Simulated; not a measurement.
in.yaml

```yaml
crystal:
  periodic: [false, false, false]
  atoms:
    - {symbol: B, position_ang: [0.000000, 0.000000, 0.000000]}
    - {symbol: Cl, position_ang: [0.000000, 0.000000, 5.654000]}
basis:
  gaussian: {orbitals: def2-mTZVP}
magnetization: {spin_polarized: true, initial_magnetization: 2}
correlation: {method: ccsd_t, electrons: outside_noble_gas}
accuracy: high
scf: {lower_state_search: full}
```

```sh
$ dft run in.yaml --threads 1 --pin off --events-out ev --progress --plain --max-ram 2393MiB
```

The program prints:

```
588 factors; integrals over basis functions are off by at most 7.7e-8 eV
mean field evaluation 1: about -13169.8462 eV, gradient 6.4e0 eV
mean field evaluation 2: about -13169.8524 eV, gradient 6.4e0 eV
mean field evaluation 4: about -13170.4240 eV, gradient 8.3e-1 eV
mean field evaluation 8: about -13170.4353 eV, gradient 2.7e-4 eV
mean field evaluation 16: about -13170.4353 eV, gradient 1.1e-8 eV
mean field evaluation 32: about -13170.4367 eV, gradient 1.5e-2 eV
mean field evaluation 64: about -13170.4386 eV, gradient 1.3e-2 eV
mean field evaluation 96: about -13170.4365 eV, gradient 6.1e-4 eV
mean field evaluation 128: about -13170.4365 eV, gradient 8.7e-4 eV
mean field evaluation 160: about -13170.4319 eV, gradient 4.4e-1 eV
...
mean field -13170.43883635 eV, -484.0046999918 hartree, gradient 3.0e-10 eV, S^2 2.009560; 36 other end points of the search recorded, 0 dependent functions left out
determinant -13170.43883635 eV, -484.0046999918 hartree, with singles and doubles -13175.51711259 eV, -484.1913232013 hartree
determinant -13170.43652990 eV, -484.0046152312 hartree, with singles and doubles -13175.51513307 eV, -484.1912504555 hartree
determinant -13170.43646420 eV, -484.0046128169 hartree, with singles and doubles -13175.51507252 eV, -484.1912482304 hartree
determinant -13170.43536354 eV, -484.0045723682 hartree, with singles and doubles -13175.51404335 eV, -484.1912104091 hartree
determinant -13170.43529643 eV, -484.0045699022 hartree, with singles and doubles -13175.51397963 eV, -484.1912080674 hartree
determinant -13170.43189398 eV, -484.0044448646 hartree, with singles and doubles -13175.51081649 eV, -484.1910918239 hartree
determinant -13170.43169281 eV, -484.0044374716 hartree, with singles and doubles -13175.51042270 eV, -484.1910773526 hartree
determinant -13168.27416321 eV, -483.9251497213 hartree, with singles and doubles -13172.15128702 eV, -484.0676313933 hartree
determinant -13168.27358382 eV, -483.9251284289 hartree, with singles and doubles -13172.15063839 eV, -484.0676075565 hartree
determinant -13168.27092983 eV, -483.9250308965 hartree, with singles and doubles -13172.14806295 eV, -484.0675129108 hartree
determinant -13168.27086724 eV, -483.9250285965 hartree, with singles and doubles -13172.14800240 eV, -484.0675106856 hartree
determinant -13168.26982584 eV, -483.9249903258 hartree, with singles and doubles -13172.14699619 eV, -484.0674737080 hartree
determinant -13168.26976262 eV, -483.9249880023 hartree, with singles and doubles -13172.14693512 eV, -484.0674714639 hartree
determinant -13168.26658169 eV, -483.9248711053 hartree, with singles and doubles -13172.14380885 eV, -484.0673565755 hartree
determinant -13170.43883635 eV, -484.0046999918 hartree, with singles and doubles -13175.51723707 eV, -484.1913277759 hartree
determinant -13170.43652990 eV, -484.0046152312 hartree, with singles and doubles -13175.51523726 eV, -484.1912542844 hartree
determinant -13170.43646420 eV, -484.0046128169 hartree, with singles and doubles -13175.51518365 eV, -484.1912523142 hartree
determinant -13170.43536354 eV, -484.0045723682 hartree, with singles and doubles -13175.51415614 eV, -484.1912145538 hartree
determinant -13170.43529643 eV, -484.0045699022 hartree, with singles and doubles -13175.51408221 eV, -484.1912118371 hartree
determinant -13170.43189398 eV, -484.0044448646 hartree, with singles and doubles -13175.51093406 eV, -484.1910961447 hartree
determinant -13170.43169281 eV, -484.0044374716 hartree, with singles and doubles -13175.51054885 eV, -484.1910819883 hartree
6 core orbitals not correlated: weight in the atoms' cores, before any rotation towards them, 1.000 or more for the frozen orbitals, at most 0.000 for the correlated occupied ones
reference -13170.43883635 eV, -484.0046999918 hartree; 6, 4 occupied and 29, 31 virtual orbitals, 588 factors
second order -4.09896028 eV of doubles, -0.00000000 eV of singles
...
cycle   8  -5.07839841 eV  change   -1.4e-7 eV  update   6.5e-8
cycle   9  -5.07839844 eV  change   -3.6e-8 eV  update   3.4e-8
cycle  10  -5.07839843 eV  change    1.7e-8 eV  update   2.5e-8
cycle  11  -5.07839842 eV  change    2.8e-9 eV  update   1.3e-8
cycle  12  -5.07839830 eV  change    1.2e-7 eV  update   3.9e-8
cycle  13  -5.07839831 eV  change   -1.9e-9 eV  update   1.4e-8
cycle  14  -5.07839832 eV  change   -1.5e-8 eV  update   5.2e-9
cycle  15  -5.07839833 eV  change   -5.3e-9 eV  update   2.4e-9
cycle  16  -5.07839833 eV  change  -6.1e-10 eV  update   1.3e-9
cycle  17  -5.07839833 eV  change   2.4e-10 eV  update  8.3e-10
perturbative correction -0.05972054 eV, -0.0021946893 hartree
Total energy: -13175.57695521 eV, -484.1935223773 hartree
```

Ran on 1 thread of Arm Neoverse V1, shared host: 22 s wall, 0.18 GiB peak host memory.
